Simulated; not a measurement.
Molecular dynamics of H$_{7}$N$_{2}$, charge +1

The input (input.yaml):

```yaml
crystal:
  periodic: [false, false, false]
  atoms:
    - { symbol: "N", position_ang: [-0.065441, -0.047208, -1.304884] }
    - { symbol: H, position_ang: [0.052378, 0.889807, -1.728501] }
    - { symbol: H, position_ang: [0.670327, -0.656835, -1.702792] }
    - { symbol: H, position_ang: [-0.976401, -0.416504, -1.6291] }
    - { symbol: H, position_ang: [-9.1e-05, 0.0001, -0.001382] }
    - { symbol: "N", position_ang: [0.065408, 0.047294, 1.30491] }
    - { symbol: H, position_ang: [0.997139, -0.239942, 1.652328] }
    - { symbol: H, position_ang: [-0.112503, 1.001957, 1.663039] }
    - { symbol: H, position_ang: [-0.630817, -0.578569, 1.746381] }
total_charge: 1
basis:
  gaussian: { orbitals: def2-SVP }
hamiltonian:
  xc: lda
md:
  timestep: 1.0
  n_steps: 250
  ensemble: nvt_langevin
  temperature: 300.0
  initial_velocities: maxwell_boltzmann
  seed: 150567
  friction: 0.005
scf:
  lower_state_search: "off"
```

Command:

```bash
$ dft run input.yaml --threads 1 --pin off --max-ram 2048MiB --backend cpu --events-out ev --progress --plain --runs-dir out
```

It starts from a relaxed structure.

Output, in part (one step line in 3, the closing report, with atoms numbered from 0):

```
md step     0: t =     0.00 fs  T =   266.7 K  F+E_penalty+E_count = -3060.11490067 eV  E_kin = 0.310224 eV  (14 SCF iters)
md step     3: t =     3.00 fs  T =   219.3 K  F+E_penalty+E_count = -3060.05058912 eV  E_kin = 0.255145 eV  (19 SCF iters)
md step     6: t =     6.00 fs  T =   191.5 K  F+E_penalty+E_count = -3060.02432580 eV  E_kin = 0.222783 eV  (19 SCF iters)
md step     9: t =     9.00 fs  T =   177.0 K  F+E_penalty+E_count = -3060.02784149 eV  E_kin = 0.205920 eV  (19 SCF iters)
md step    12: t =    12.00 fs  T =   135.8 K  F+E_penalty+E_count = -3059.99095062 eV  E_kin = 0.158029 eV  (19 SCF iters)
md step    15: t =    15.00 fs  T =   143.0 K  F+E_penalty+E_count = -3059.98309124 eV  E_kin = 0.166412 eV  (18 SCF iters)
md step    18: t =    18.00 fs  T =   132.6 K  F+E_penalty+E_count = -3059.96577314 eV  E_kin = 0.154317 eV  (19 SCF iters)
md step    21: t =    21.00 fs  T =   137.0 K  F+E_penalty+E_count = -3059.98028384 eV  E_kin = 0.159366 eV  (19 SCF iters)
md step    24: t =    24.00 fs  T =   192.7 K  F+E_penalty+E_count = -3060.01114688 eV  E_kin = 0.224147 eV  (19 SCF iters)
md step    27: t =    27.00 fs  T =   139.7 K  F+E_penalty+E_count = -3059.97049779 eV  E_kin = 0.162500 eV  (20 SCF iters)
md step    30: t =    30.00 fs  T =   169.6 K  F+E_penalty+E_count = -3059.99709614 eV  E_kin = 0.197332 eV  (19 SCF iters)
md step    33: t =    33.00 fs  T =   221.9 K  F+E_penalty+E_count = -3060.04730382 eV  E_kin = 0.258147 eV  (19 SCF iters)
md step    36: t =    36.00 fs  T =   196.4 K  F+E_penalty+E_count = -3060.00614818 eV  E_kin = 0.228480 eV  (19 SCF iters)
md step    39: t =    39.00 fs  T =   156.4 K  F+E_penalty+E_count = -3059.97835864 eV  E_kin = 0.181922 eV  (19 SCF iters)
md step    42: t =    42.00 fs  T =   186.9 K  F+E_penalty+E_count = -3059.98291272 eV  E_kin = 0.217482 eV  (20 SCF iters)
md step    45: t =    45.00 fs  T =   197.9 K  F+E_penalty+E_count = -3059.98214288 eV  E_kin = 0.230259 eV  (18 SCF iters)
md step    48: t =    48.00 fs  T =   148.0 K  F+E_penalty+E_count = -3059.93962244 eV  E_kin = 0.172160 eV  (19 SCF iters)
md step    51: t =    51.00 fs  T =   135.4 K  F+E_penalty+E_count = -3059.91403466 eV  E_kin = 0.157561 eV  (20 SCF iters)
md step    54: t =    54.00 fs  T =   189.5 K  F+E_penalty+E_count = -3059.96647236 eV  E_kin = 0.220478 eV  (19 SCF iters)
md step    57: t =    57.00 fs  T =   165.0 K  F+E_penalty+E_count = -3059.95702975 eV  E_kin = 0.191955 eV  (19 SCF iters)
md step    60: t =    60.00 fs  T =   139.8 K  F+E_penalty+E_count = -3059.92411395 eV  E_kin = 0.162693 eV  (19 SCF iters)
md step    63: t =    63.00 fs  T =   172.2 K  F+E_penalty+E_count = -3059.95656661 eV  E_kin = 0.200298 eV  (20 SCF iters)
md step    66: t =    66.00 fs  T =   198.9 K  F+E_penalty+E_count = -3059.98455092 eV  E_kin = 0.231390 eV  (19 SCF iters)
md step    69: t =    69.00 fs  T =   179.1 K  F+E_penalty+E_count = -3059.95375425 eV  E_kin = 0.208389 eV  (19 SCF iters)
md step    72: t =    72.00 fs  T =   155.5 K  F+E_penalty+E_count = -3059.95432580 eV  E_kin = 0.180874 eV  (19 SCF iters)
md step    75: t =    75.00 fs  T =   200.8 K  F+E_penalty+E_count = -3059.99887521 eV  E_kin = 0.233600 eV  (20 SCF iters)
md step    78: t =    78.00 fs  T =   165.2 K  F+E_penalty+E_count = -3059.97618605 eV  E_kin = 0.192170 eV  (19 SCF iters)
md step    81: t =    81.00 fs  T =   131.5 K  F+E_penalty+E_count = -3059.96586328 eV  E_kin = 0.153010 eV  (19 SCF iters)
md step    84: t =    84.00 fs  T =   191.8 K  F+E_penalty+E_count = -3060.02817700 eV  E_kin = 0.223088 eV  (19 SCF iters)
md step    87: t =    87.00 fs  T =   154.2 K  F+E_penalty+E_count = -3060.00668855 eV  E_kin = 0.179362 eV  (19 SCF iters)
md step    90: t =    90.00 fs  T =   159.6 K  F+E_penalty+E_count = -3059.99176210 eV  E_kin = 0.185641 eV  (20 SCF iters)
md step    93: t =    93.00 fs  T =   164.5 K  F+E_penalty+E_count = -3059.99893990 eV  E_kin = 0.191419 eV  (19 SCF iters)
md step    96: t =    96.00 fs  T =   138.7 K  F+E_penalty+E_count = -3059.97260592 eV  E_kin = 0.161324 eV  (19 SCF iters)
md step    99: t =    99.00 fs  T =   152.6 K  F+E_penalty+E_count = -3059.99441870 eV  E_kin = 0.177534 eV  (19 SCF iters)
md step   102: t =   102.00 fs  T =   116.4 K  F+E_penalty+E_count = -3059.95341119 eV  E_kin = 0.135437 eV  (18 SCF iters)
md step   105: t =   105.00 fs  T =    85.7 K  F+E_penalty+E_count = -3059.93567170 eV  E_kin = 0.099715 eV  (20 SCF iters)
md step   108: t =   108.00 fs  T =   101.2 K  F+E_penalty+E_count = -3059.95115356 eV  E_kin = 0.117681 eV  (19 SCF iters)
md step   111: t =   111.00 fs  T =    99.7 K  F+E_penalty+E_count = -3059.92420262 eV  E_kin = 0.115938 eV  (19 SCF iters)
md step   114: t =   114.00 fs  T =   134.5 K  F+E_penalty+E_count = -3059.96730129 eV  E_kin = 0.156495 eV  (19 SCF iters)
md step   117: t =   117.00 fs  T =   182.6 K  F+E_penalty+E_count = -3060.02296975 eV  E_kin = 0.212401 eV  (19 SCF iters)
md step   120: t =   120.00 fs  T =   138.5 K  F+E_penalty+E_count = -3059.95512769 eV  E_kin = 0.161104 eV  (19 SCF iters)
md step   123: t =   123.00 fs  T =   196.5 K  F+E_penalty+E_count = -3060.00723388 eV  E_kin = 0.228554 eV  (19 SCF iters)
md step   126: t =   126.00 fs  T =   232.0 K  F+E_penalty+E_count = -3060.03665925 eV  E_kin = 0.269941 eV  (19 SCF iters)
md step   129: t =   129.00 fs  T =   171.9 K  F+E_penalty+E_count = -3059.97617047 eV  E_kin = 0.200009 eV  (19 SCF iters)
md step   132: t =   132.00 fs  T =   183.1 K  F+E_penalty+E_count = -3059.99298492 eV  E_kin = 0.213045 eV  (19 SCF iters)
md step   135: t =   135.00 fs  T =   148.4 K  F+E_penalty+E_count = -3059.97611068 eV  E_kin = 0.172607 eV  (18 SCF iters)
md step   138: t =   138.00 fs  T =   112.6 K  F+E_penalty+E_count = -3059.94417511 eV  E_kin = 0.130975 eV  (19 SCF iters)
md step   141: t =   141.00 fs  T =    90.5 K  F+E_penalty+E_count = -3059.92280016 eV  E_kin = 0.105302 eV  (18 SCF iters)
md step   144: t =   144.00 fs  T =    80.6 K  F+E_penalty+E_count = -3059.91285443 eV  E_kin = 0.093776 eV  (19 SCF iters)
md step   147: t =   147.00 fs  T =   131.5 K  F+E_penalty+E_count = -3059.93794995 eV  E_kin = 0.153003 eV  (19 SCF iters)
md step   150: t =   150.00 fs  T =   149.0 K  F+E_penalty+E_count = -3059.94192563 eV  E_kin = 0.173297 eV  (19 SCF iters)
md step   153: t =   153.00 fs  T =   125.6 K  F+E_penalty+E_count = -3059.89913716 eV  E_kin = 0.146146 eV  (19 SCF iters)
md step   156: t =   156.00 fs  T =   203.0 K  F+E_penalty+E_count = -3059.99396739 eV  E_kin = 0.236185 eV  (19 SCF iters)
md step   159: t =   159.00 fs  T =   190.5 K  F+E_penalty+E_count = -3059.98965040 eV  E_kin = 0.221595 eV  (19 SCF iters)
md step   162: t =   162.00 fs  T =   124.2 K  F+E_penalty+E_count = -3059.92086867 eV  E_kin = 0.144488 eV  (19 SCF iters)
md step   165: t =   165.00 fs  T =   186.7 K  F+E_penalty+E_count = -3060.01872706 eV  E_kin = 0.217157 eV  (19 SCF iters)
md step   168: t =   168.00 fs  T =   212.1 K  F+E_penalty+E_count = -3060.02178763 eV  E_kin = 0.246763 eV  (19 SCF iters)
md step   171: t =   171.00 fs  T =   184.0 K  F+E_penalty+E_count = -3059.97734216 eV  E_kin = 0.214105 eV  (18 SCF iters)
md step   174: t =   174.00 fs  T =   200.0 K  F+E_penalty+E_count = -3059.97590134 eV  E_kin = 0.232610 eV  (19 SCF iters)
md step   177: t =   177.00 fs  T =   177.7 K  F+E_penalty+E_count = -3059.95772096 eV  E_kin = 0.206782 eV  (19 SCF iters)
md step   180: t =   180.00 fs  T =   145.6 K  F+E_penalty+E_count = -3059.91785722 eV  E_kin = 0.169374 eV  (19 SCF iters)
md step   183: t =   183.00 fs  T =   156.4 K  F+E_penalty+E_count = -3059.92524162 eV  E_kin = 0.181990 eV  (19 SCF iters)
md step   186: t =   186.00 fs  T =   120.8 K  F+E_penalty+E_count = -3059.87584129 eV  E_kin = 0.140495 eV  (19 SCF iters)
md step   189: t =   189.00 fs  T =   138.5 K  F+E_penalty+E_count = -3059.90569769 eV  E_kin = 0.161130 eV  (20 SCF iters)
md step   192: t =   192.00 fs  T =   177.4 K  F+E_penalty+E_count = -3059.95866967 eV  E_kin = 0.206339 eV  (19 SCF iters)
md step   195: t =   195.00 fs  T =   148.3 K  F+E_penalty+E_count = -3059.92684607 eV  E_kin = 0.172555 eV  (19 SCF iters)
md step   198: t =   198.00 fs  T =   186.0 K  F+E_penalty+E_count = -3059.95616743 eV  E_kin = 0.216342 eV  (19 SCF iters)
md step   201: t =   201.00 fs  T =   275.1 K  F+E_penalty+E_count = -3060.01410609 eV  E_kin = 0.320092 eV  (19 SCF iters)
md step   204: t =   204.00 fs  T =   302.0 K  F+E_penalty+E_count = -3060.01525337 eV  E_kin = 0.351287 eV  (19 SCF iters)
md step   207: t =   207.00 fs  T =   218.1 K  F+E_penalty+E_count = -3059.94407803 eV  E_kin = 0.253702 eV  (19 SCF iters)
md step   210: t =   210.00 fs  T =   207.9 K  F+E_penalty+E_count = -3059.92499402 eV  E_kin = 0.241803 eV  (19 SCF iters)
md step   213: t =   213.00 fs  T =   272.4 K  F+E_penalty+E_count = -3059.97087330 eV  E_kin = 0.316920 eV  (19 SCF iters)
md step   216: t =   216.00 fs  T =   212.7 K  F+E_penalty+E_count = -3059.89279690 eV  E_kin = 0.247406 eV  (19 SCF iters)
md step   219: t =   219.00 fs  T =   124.1 K  F+E_penalty+E_count = -3059.77991742 eV  E_kin = 0.144379 eV  (19 SCF iters)
md step   222: t =   222.00 fs  T =   182.1 K  F+E_penalty+E_count = -3059.86171348 eV  E_kin = 0.211811 eV  (19 SCF iters)
md step   225: t =   225.00 fs  T =   214.0 K  F+E_penalty+E_count = -3059.91446371 eV  E_kin = 0.248983 eV  (19 SCF iters)
md step   228: t =   228.00 fs  T =   175.6 K  F+E_penalty+E_count = -3059.88580661 eV  E_kin = 0.204315 eV  (19 SCF iters)
md step   231: t =   231.00 fs  T =   206.8 K  F+E_penalty+E_count = -3059.93194543 eV  E_kin = 0.240587 eV  (19 SCF iters)
md step   234: t =   234.00 fs  T =   227.1 K  F+E_penalty+E_count = -3059.93560277 eV  E_kin = 0.264164 eV  (19 SCF iters)
md step   237: t =   237.00 fs  T =   241.5 K  F+E_penalty+E_count = -3059.93679694 eV  E_kin = 0.280953 eV  (20 SCF iters)
md step   240: t =   240.00 fs  T =   263.4 K  F+E_penalty+E_count = -3059.99500479 eV  E_kin = 0.306369 eV  (19 SCF iters)
md step   243: t =   243.00 fs  T =   277.4 K  F+E_penalty+E_count = -3059.97124372 eV  E_kin = 0.322696 eV  (18 SCF iters)
md step   246: t =   246.00 fs  T =   260.0 K  F+E_penalty+E_count = -3059.96630758 eV  E_kin = 0.302417 eV  (19 SCF iters)
md step   249: t =   249.00 fs  T =   326.3 K  F+E_penalty+E_count = -3059.99757397 eV  E_kin = 0.379621 eV  (19 SCF iters)
md step   250: t =   250.00 fs  T =   334.7 K  F+E_penalty+E_count = -3060.01633596 eV  E_kin = 0.389383 eV  (19 SCF iters)
Total energy: -3060.01636054 eV, -112.4535270964 hartree
Atom 0 at    -0.098349    -0.853656    -1.064860 Å, force     0.898308    -0.316320    -0.484823 eV/Å
Atom 1 at    -0.994260    -1.304458    -0.831233 Å, force    -0.052282    -0.391769     0.014112 eV/Å
Atom 2 at    -0.351532    -0.066998    -1.684689 Å, force     0.116508    -0.027542    -0.295697 eV/Å
Atom 3 at     0.537217    -1.530492    -1.604585 Å, force    -0.935540     0.867138     0.754687 eV/Å
Atom 4 at     0.376314    -0.287863    -0.004684 Å, force    -0.293425    -0.009857     0.117597 eV/Å
Atom 5 at     0.712916     0.384881     1.098249 Å, force     0.300600    -0.330007    -0.174065 eV/Å
Atom 6 at     1.748027     0.295957     1.182916 Å, force    -0.337727     0.199834     0.218866 eV/Å
Atom 7 at     0.454455     1.381383     1.072230 Å, force     0.163841     0.250627    -0.172874 eV/Å
Atom 8 at     0.269305     0.023401     1.959275 Å, force     0.139717    -0.242105     0.022197 eV/Å
Dipole moment:    -0.036560     0.017171    -0.035542 e Å
```

All steps were run. The mean temperature of the second half is 37 % below the set value. A run of 0.25 ps of so small a system gives no equilibrium averages. Limits of this set-up: the dipole of an ion depends on the origin.

The same pairs are bonded in the first frame and the last. Pairs count as bonded within 1.25 times the sum of covalent radii (0.12 Å more for H–H).

Last frame:

```xyz
9
Properties=species:S:1:pos:R:3
N -0.098 -0.854 -1.065
H -0.994 -1.304 -0.831
H -0.351 -0.067 -1.685
H 0.537 -1.530 -1.605
H 0.376 -0.288 -0.005
N 0.713 0.385 1.098
H 1.748 0.296 1.183
H 0.455 1.381 1.072
H 0.269 0.023 1.959
```

Time of the run: 2.1 min on 1 CPU thread of a shared host.
